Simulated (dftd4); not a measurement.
H6Si2, triplet, at the geometry of the source list (a higher spin typed on purpose: for a closed-shell molecule this is an excited state); dftd4 with D4 for hf.

The dftd4 input:
```
$ dftd4 mol.xyz --func hf --charge 0 --json dftd4.json --noedisp

# file mol.xyz
8

Si    -1.14690000     0.11660000    -0.01720000
Si     1.14690000    -0.11660000     0.01720000
H     -1.78900000    -0.78290000    -0.98080000
H     -1.56870000     1.47340000    -0.37910000
H     -1.76070000    -0.17030000     1.28310000
H      1.56870000    -1.47340000     0.37910000
H      1.78900000     0.78290000     0.98080000
H      1.76070000     0.17030000    -1.28310000
```

Question: Predict the main parts of the log of this dftd4 run.

Answer: 
```
                    ____  _____ _____     ____  _  _
      -------------|  _ \|  ___|_   _|---|  _ \| || |------------
     |             | | | | |_    | | ___ | | | | || |_           |
     |             | |_| |  _|   | ||___|| |_| |__   _|          |
     |             |____/|_|     |_|     |____/   |_|            |
     |             ===================================           |
     |            E. Caldeweyher, S. Ehlert & S. Grimme          |
     |          Mulliken Center for Theoretical Chemistry        |
     |                    University of Bonn                     |
      -----------------------------------------------------------

Rational (Becke-Johnson) damping: hf-D4-ATM
---------------------
  s6         1.0000
  s8         1.6168
  s9         1.0000
  a1         0.4496
  a2         3.3574
 alp        16.0000
--------------------

Dispersion energy:      -1.6521604502892E-02 Eh

[Info] JSON dump of results written to 'dftd4.json'
```
